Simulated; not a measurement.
# C₂H₆N+: energies up the ladder, part 2 of 2

Wanted for C₂H₆N+: energies up the ladder. Charge +1.

Gaussian bases. Earlier steps stand in the parts before.

**6. Single point, r2SCAN-D4/def2-TZVPP**

Contents of input.yaml:

```yaml
crystal:
  periodic: [false, false, false]
  atoms:
    - { symbol: C, position_ang: [1.17080663, 0.23351705, -0.26392937] }
    - { symbol: "N", position_ang: [0.14050588, -0.25437173, 0.29108733] }
    - { symbol: C, position_ang: [-1.24457959, 0.03840785, -0.05228489] }
    - { symbol: H, position_ang: [1.0566861, 0.94188051, -1.07782572] }
    - { symbol: H, position_ang: [2.15643749, -0.06100563, 0.07919534] }
    - { symbol: H, position_ang: [0.2786652, -0.91616806, 1.05176151] }
    - { symbol: H, position_ang: [-1.74216324, 0.44748408, 0.8272855] }
    - { symbol: H, position_ang: [-1.27229441, 0.75301962, -0.87095807] }
    - { symbol: H, position_ang: [-1.73543405, -0.89115369, -0.34138163] }
total_charge: 1
basis:
  gaussian: { orbitals: def2-TZVPP }
hamiltonian:
  xc: r2scan
  dispersion: d4
```

On the command line:

```bash
$ dft run input.yaml --threads 4 --pin off --max-ram 10240MiB --backend cpu --events-out ev --progress --plain --runs-dir out
```

Log:

```text
Warning: RAYON_NUM_THREADS=4 ignored (pool sized by the plan → 4); use --threads N
Engine: dft, aarch64-unknown-linux-gnu
Functional definition: r2SCAN
  parameter k0 = 0.174
  parameter k1 = 0.065
  parameter a1 = 4.9479
  exchange = r2scan_x(k0 = k0, k1 = k1, a1 = a1)
  correlation = r2scan_c
869 factors; their error is unknown
mean field evaluation 1: about -3640.0106 eV, gradient 8.0e1 eV
mean field evaluation 2: about -3624.4479 eV, gradient 1.1e2 eV
mean field evaluation 4: about -3653.4163 eV, gradient 7.0e0 eV
mean field evaluation 8: about -3653.5268 eV, gradient 1.2e-1 eV
mean field evaluation 16: about -3653.5049 eV, gradient 6.5e-5 eV
mean field -3653.50488005 eV, -134.2638279073 hartree, gradient 1.2e-5 eV, S^2 0.000000; 0 other end points of the search recorded, 0 dependent functions left out
reference -3653.50489021 eV, -134.2638282805 hartree; 12, 12 occupied and 165, 165 virtual orbitals, 869 factors
Total energy: -3653.52554224 eV, -134.2645872288 hartree
```

Wall time 1.7 s (4 threads of Arm Neoverse V1, shared host); peak memory 0.18 GiB.

**7. Single point, B3LYP-D4/def2-TZVPP**

input.yaml, as its differences from that of step 6:

```diff
@@ -16,3 +16,3 @@
 hamiltonian:
-  xc: r2scan
+  xc: { name: B3LYP }
   dispersion: d4
```

On the command line:

```bash
$ dft run input.yaml --threads 4 --pin off --max-ram 10240MiB --backend cpu --events-out ev --progress --plain --runs-dir out
```

Log:

```text
Warning: RAYON_NUM_THREADS=4 ignored (pool sized by the plan → 4); use --threads N
[... 1 set-up line as earlier in the session ...]
Functional definition: B3LYP
  parameter a0 = 0.2
  parameter ax = 0.72
  parameter ac = 0.81
  exchange = (1 - a0 - ax)*slater_x + ax*b88_x + a0*exact_x
  correlation = (1 - ac)*vwn_rpa_c + ac*lyp_c
869 factors; their error is unknown
mean field evaluation 1: about -3643.2195 eV, gradient 7.8e1 eV
mean field evaluation 2: about -3631.9893 eV, gradient 1.0e2 eV
mean field evaluation 4: about -3655.9430 eV, gradient 6.4e0 eV
mean field evaluation 8: about -3656.0241 eV, gradient 4.5e-2 eV
mean field evaluation 16: about -3656.0165 eV, gradient 6.2e-5 eV
mean field -3656.01651304 eV, -134.3561287172 hartree, gradient 6.2e-5 eV, S^2 0.000000; 0 other end points of the search recorded, 0 dependent functions left out
reference -3656.01672905 eV, -134.3561366556 hartree; 12, 12 occupied and 165, 165 virtual orbitals, 869 factors
Total energy: -3656.15316038 eV, -134.3611504142 hartree
```

Wall time 1.1 s (4 threads of Arm Neoverse V1, shared host); peak memory 0.29 GiB.

**8. Single point, wB97M-V/def2-TZVPP**

input.yaml, as its differences from that of step 7:

```diff
@@ -16,3 +16,2 @@
 hamiltonian:
-  xc: { name: B3LYP }
-  dispersion: d4
+  xc: { name: wB97M-V }
```

On the command line:

```bash
$ dft run input.yaml --threads 4 --pin off --max-ram 10240MiB --backend cpu --events-out ev --progress --plain --runs-dir out
```

Log (excerpt; [...] marks lines left out):

```text
Warning: RAYON_NUM_THREADS=4 ignored (pool sized by the plan → 4); use --threads N
[...]
Functional definition: wB97M-V
[...]
  gx(w, u) = 1 - cx + cx01*u + cx10*w
  gss(w, u) = css00 + css04*u^4 + css10*w + css20*w^2 + css43*w^4*u^3
  gos(w, u) = cos00 + cos10*w + (cos20 + cos21*u)*w^2 + (cos60 + cos61*u)*w^6
[...]
      + integral(e_c_pw_mod_opposite_spin*gos(b97_w_opposite, b97_u_opposite)) + vv10(b, c)
869 factors; their error is unknown
234 factors; integrals over basis functions are off by at most 1.0e-5 eV
[...]
mean field -3653.84868129 eV, -134.2764623699 hartree, gradient 2.1e-5 eV, S^2 0.000000; 0 other end points of the search recorded, 0 dependent functions left out
reference -3653.84872180 eV, -134.2764638585 hartree; 12, 12 occupied and 165, 165 virtual orbitals, 869 factors
Total energy: -3653.84872180 eV, -134.2764638585 hartree
```

It took 3.2 s on 4 threads of Arm Neoverse V1, shared host; peak memory 0.39 GiB.

**9. Single point, B2PLYP/def2-TZVPP**

input.yaml, as its differences from that of step 8:

```diff
@@ -16,2 +16,2 @@
 hamiltonian:
-  xc: { name: wB97M-V }
+  xc: { name: B2PLYP }
```

On the command line:

```bash
$ dft run input.yaml --threads 4 --pin off --max-ram 10240MiB --backend cpu --events-out ev --progress --plain --runs-dir out
```

Log (excerpt; [...] marks lines left out):

```text
Warning: RAYON_NUM_THREADS=4 ignored (pool sized by the plan → 4); use --threads N
[...]
Functional definition: B2PLYP
[...]
1029 factors; integrals over basis functions are off by at most 1.0e-3 eV
[...]
mean field -3647.85039647 eV, -134.0560294684 hartree, gradient 5.7e-6 eV, S^2 0.000000; 0 other end points of the search recorded, 0 dependent functions left out
3 core orbitals not correlated: weight in the atoms' cores, before any rotation towards them, 1.000 or more for the frozen orbitals, at most 0.000 for the correlated occupied ones
reference -3647.85053269 eV, -134.0560344743 hartree; 9, 9 occupied and 165, 165 virtual orbitals, 1029 factors
second order -17.44149535 eV of doubles, -0.00000000 eV of singles
Total energy: -3652.55973643 eV, -134.2290945199 hartree
```

Run time: 1.8 s. Hardware: 4 threads of Arm Neoverse V1, shared host; peak memory 0.31 GiB.

**10. Single point, LDA/def2-TZVPP**

input.yaml, as its differences from that of step 9:

```diff
@@ -16,2 +16,2 @@
 hamiltonian:
-  xc: { name: B2PLYP }
+  xc: lda
```

On the command line:

```bash
$ dft run input.yaml --threads 4 --pin off --max-ram 10240MiB --backend cpu --events-out ev --progress --plain --runs-dir out
```

Log:

```text
Warning: RAYON_NUM_THREADS=4 ignored (pool sized by the plan → 4); use --threads N
[... 1 set-up line as earlier in the session ...]
Functional definition: SPW92
  exchange = slater_x
  correlation = pw_c
869 factors; their error is unknown
mean field evaluation 1: about -3605.0109 eV, gradient 9.1e1 eV
mean field evaluation 2: about -3574.3932 eV, gradient 1.4e2 eV
mean field evaluation 4: about -3622.1987 eV, gradient 1.6e1 eV
mean field evaluation 8: about -3622.7229 eV, gradient 3.1e-1 eV
mean field evaluation 16: about -3622.7039 eV, gradient 1.3e-4 eV
mean field -3622.70387030 eV, -133.1319116767 hartree, gradient 1.6e-5 eV, S^2 0.000000; 0 other end points of the search recorded, 0 dependent functions left out
reference -3622.70390223 eV, -133.1319128502 hartree; 12, 12 occupied and 165, 165 virtual orbitals, 869 factors
Total energy: -3622.70390223 eV, -133.1319128502 hartree
```

Wall time 0.53 s (4 threads of Arm Neoverse V1, shared host); peak memory 0.15 GiB.

**11. Single point, PBE0-D4/def2-SVP**

input.yaml, as its differences from that of step 10:

```diff
@@ -14,4 +14,5 @@
 basis:
-  gaussian: { orbitals: def2-TZVPP }
+  gaussian: { orbitals: def2-SVP }
 hamiltonian:
-  xc: lda
+  xc: pbe0
+  dispersion: d4
```

On the command line:

```bash
$ dft run input.yaml --threads 4 --pin off --max-ram 10240MiB --backend cpu --events-out ev --progress --plain --runs-dir out
```

Log:

```text
Warning: RAYON_NUM_THREADS=4 ignored (pool sized by the plan → 4); use --threads N
[... 2 set-up lines as earlier in the session ...]
  parameter a = 0.25
[... 2 set-up lines as earlier in the session ...]
  exchange = (1 - a)*pbe_x(kappa = kappa, mu = beta*pi^2/3) + a*exact_x
[... 1 set-up line as earlier in the session ...]
836 factors; their error is unknown
mean field evaluation 1: about -3639.1906 eV, gradient 5.9e1 eV
mean field evaluation 2: about -3635.2833 eV, gradient 7.2e1 eV
mean field evaluation 4: about -3647.2989 eV, gradient 2.2e0 eV
mean field evaluation 8: about -3647.3066 eV, gradient 2.5e-2 eV
mean field -3647.28810972 eV, -134.0353658116 hartree, gradient 8.4e-5 eV, S^2 0.000000; 0 other end points of the search recorded, 0 dependent functions left out
reference -3647.28812953 eV, -134.0353665396 hartree; 12, 12 occupied and 60, 60 virtual orbitals, 836 factors
Total energy: -3647.35808010 eV, -134.0379371758 hartree
```

It took 0.44 s on 4 threads of Arm Neoverse V1, shared host; peak memory 0.12 GiB.

**12. Single point, PBE-D4/def2-SVP**

input.yaml, as its differences from that of step 11:

```diff
@@ -16,3 +16,3 @@
 hamiltonian:
-  xc: pbe0
+  xc: pbe
   dispersion: d4
```

On the command line:

```bash
$ dft run input.yaml --threads 4 --pin off --max-ram 10240MiB --backend cpu --events-out ev --progress --plain --runs-dir out
```

Log (excerpt; [...] marks lines left out):

```text
Warning: RAYON_NUM_THREADS=4 ignored (pool sized by the plan → 4); use --threads N
[... 6 set-up lines as earlier in the session ...]
836 factors; their error is unknown
mean field evaluation 1: about -3634.0212 eV, gradient 7.3e1 eV
mean field evaluation 2: about -3613.7949 eV, gradient 1.1e2 eV
mean field evaluation 4: about -3646.7224 eV, gradient 6.9e0 eV
mean field evaluation 8: about -3646.8275 eV, gradient 9.2e-2 eV
mean field evaluation 16: about -3646.7825 eV, gradient 6.0e-5 eV
mean field -3646.78245241 eV, -134.0167832480 hartree, gradient 6.0e-5 eV, S^2 0.000000; 0 other end points of the search recorded, 0 dependent functions left out
reference -3646.78247998 eV, -134.0167842612 hartree; 12, 12 occupied and 60, 60 virtual orbitals, 836 factors
Total energy: -3646.86779172 eV, -134.0199194100 hartree
```

Run time: 0.42 s. Hardware: 4 threads of Arm Neoverse V1, shared host; peak memory 0.096 GiB.

**13. Single point, CCSD(T)/def2-TZVPP**

input.yaml, as its differences from that of step 12:

```diff
@@ -14,5 +14,4 @@
 basis:
-  gaussian: { orbitals: def2-SVP }
-hamiltonian:
-  xc: pbe
-  dispersion: d4
+  gaussian: { orbitals: def2-TZVPP }
+correlation:
+  method: ccsd_t
```

On the command line:

```bash
$ dft run input.yaml --threads 4 --pin off --max-ram 10240MiB --backend cpu --events-out ev --progress --plain --runs-dir out
```

Log (excerpt; [...] marks lines left out):

```text
Warning: RAYON_NUM_THREADS=4 ignored (pool sized by the plan → 4); use --threads N
[...]
Functional definition: HF
[...]
1029 factors; integrals over basis functions are off by at most 1.0e-3 eV
[...]
mean field -3632.25828351 eV, -133.4830298859 hartree, gradient 1.7e-6 eV, S^2 0.000000; 0 other end points of the search recorded, 0 dependent functions left out
3 core orbitals not correlated: weight in the atoms' cores, before any rotation towards them, 1.000 or more for the frozen orbitals, at most 0.000 for the correlated occupied ones
reference -3632.25828351 eV, -133.4830298859 hartree; 9, 9 occupied and 165, 165 virtual orbitals, 1029 factors
second order -14.40227955 eV of doubles, -0.00000000 eV of singles
cycle   1  -14.83208709 eV  change   -4.3e-1 eV  update   8.0e-2
[...]
cycle   9  -15.29355614 eV  change    7.4e-6 eV  update   1.5e-5
perturbative correction -0.59531798 eV, -0.0218775322 hartree
Total energy: -3648.14715763 eV, -134.0669352400 hartree
```

Wall time 14 s (4 threads of Arm Neoverse V1, shared host); peak memory 1.7 GiB.

**14. Single point, CCSD(T)/def2-QZVPP**

input.yaml, as its differences from that of step 13:

```diff
@@ -14,3 +14,3 @@
 basis:
-  gaussian: { orbitals: def2-TZVPP }
+  gaussian: { orbitals: def2-QZVPP.json }
 correlation:
```

On the command line:

```bash
$ dft run input.yaml --threads 4 --pin off --max-ram 10240MiB --backend cpu --events-out ev --progress --plain --runs-dir out
```

Log (excerpt; [...] marks lines left out):

```text
Warning: RAYON_NUM_THREADS=4 ignored (pool sized by the plan → 4); use --threads N
[...]
[... 1 set-up line as earlier in the session ...]
[...]
2084 factors; integrals over basis functions are off by at most 7.5e-4 eV
[...]
mean field -3632.43109418 eV, -133.4893805609 hartree, gradient 1.8e-6 eV, S^2 0.000000; 0 other end points of the search recorded, 0 dependent functions left out
3 core orbitals not correlated: weight in the atoms' cores, before any rotation towards them, 1.000 or more for the frozen orbitals, at most 0.000 for the correlated occupied ones
reference -3632.43109418 eV, -133.4893805609 hartree; 9, 9 occupied and 339, 339 virtual orbitals, 2084 factors
second order -15.34408910 eV of doubles, -0.00000000 eV of singles
cycle   1  -15.58716376 eV  change   -2.4e-1 eV  update   8.0e-2
[...]
cycle   9  -16.06169897 eV  change   -4.5e-6 eV  update   1.7e-5
perturbative correction -0.65311700 eV, -0.0240016070 hartree
Total energy: -3649.14591015 eV, -134.1036387182 hartree
```

Run time: 28 min. Hardware: 4 threads of Arm Neoverse V1, shared host; peak memory 5.4 GiB.

**15. Extrapolation to the basis-set limit**

CCSD(T)/CBS estimate, frozen core: CCSD(T) correlation extrapolated, from def2-TZVPP and def2-QZVPP: mean field -3632.4549 eV, total -3649.7815 eV. The exponents are 7.88 (mean field) and 2.97 (correlation).

**16. Geometries side by side**

```
             level  C1–N2 (Å)  N2–C3 (Å)  rotational constants (MHz)  highest frequency (cm⁻¹)  CPU time
PBE0-D4/def2-TZVPP     1.2679     1.4567         48361, 9932, 8690.7                      3530      43 s
```

Constants are for the commonest isotopes at the equilibrium geometry; times are CPU times of the relaxations.

**17. Total energies**

```
               level  energy (eV)  CPU time
   PBE-D4/def2-TZVPP   -3650.9975     3.4 s
r2SCAN-D4/def2-TZVPP   -3653.5255     5.7 s
 B3LYP-D4/def2-TZVPP   -3656.1532     3.8 s
  wB97M-V/def2-TZVPP   -3653.8487      12 s
   B2PLYP/def2-TZVPP   -3652.5597     6.5 s
      LDA/def2-TZVPP   -3622.7039     1.7 s
    PBE0-D4/def2-SVP   -3647.3581     1.4 s
     PBE-D4/def2-SVP   -3646.8678     1.3 s
  CCSD(T)/def2-TZVPP   -3648.1472      53 s
  CCSD(T)/def2-QZVPP   -3649.1459     1.9 h
         CCSD(T)/CBS   -3649.7815         -
```

**18. Results**

The summary covers parts 1 to 2.

| quantity | value |
| --- | --- |
| C1–N2 at PBE0-D4/def2-TZVPP | 1.268 Å |
| N2–C3 at PBE0-D4/def2-TZVPP | 1.457 Å |
| frequencies at PBE0-D4/def2-TZVPP | 193 to 3530 cm⁻¹ |
| energy at CCSD(T)/CBS | -3649.782 eV |

No mode is imaginary, so the geometry is a minimum. These totals serve in differences with atoms or fragments at the same level; alone they don't rank the methods.
